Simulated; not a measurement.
# H2Ge–CH, doublet in cc-pVDZ: errors against RCCSDT(Q)

Geometry: a point of a twist scan, not a stationary point.

```
atom   x (Å)    y (Å)    z (Å)
  Ge  0.0000   0.0208   0.2516
   C  0.0000  -0.0811  -1.4959
   H  0.0000   1.3479   1.0103
   H  0.0000  -1.2414   1.1017
   H  0.0000  -0.6406  -2.4165
```

Basis cc-pVDZ. Only valence electrons are correlated (noble-gas cores and the filled d shells of p-block atoms frozen), which leaves 11 electrons in 41 orbitals. Prefix R: restricted or restricted open-shell reference; prefix U: unrestricted. Active spaces: pair = (3e, 3o) about the gap. No spin–orbit coupling is included, and no scalar relativity.

Full CI isn't at hand for all of this; RCCSDT(Q) serves as the reference, and is uncertain by about the last step of the cluster series. The frozen core follows each run's orbitals, which can shift R against U totals by a few meV for light atoms and by up to 0.1 eV past Ca.

```
UHF ⟨S²⟩                          : 1.284
T1 diagnostic (RCCSD)             : 0.0293
largest doubles amplitude (RCCSD) : 0.163
```

| level | E − E(RCCSDT(Q)) (meV) | share of correlation (%) | wall time |
| --- | --- | --- | --- |
| RHF | 7023 | 0.00 | – |
| RMP2 | 1288 | 81.67 | – |
| RCCSD | 306 | 95.64 | – |
| RCCSD(T) | 57 | 99.19 | 15 s |
| BCCD(T) | 60 | 99.14 | 13 s |
| RCCSDT | 19 | 99.72 | – |
| CASSCF (pair space) | 6189 | 11.88 | – |
| NEVPT2 (pair space) | 1102 | 84.31 | 2.3 s |
| MRCISD (pair space) | 641 | 90.88 | – |
| MRCISD+Q (pair space) | 72 | 98.97 | 2.6 s |

The correlation energy at RCCSDT(Q), counted from RHF, is -7.023 eV. That run took 55 s on 1 thread of Arm Neoverse V1, shared host.

Run but not shown, since their state or frozen core can't be matched to the reference's or they repeat it: UHF, UMP2, UCCSD, UCCSD(T), UCCSDT, UCCSDT(Q).

Times hold each run's SCF and search for its determinant on a shared host, so for small cases they say little of a method's own cost; they ran on 1 thread of Arm Neoverse V1.
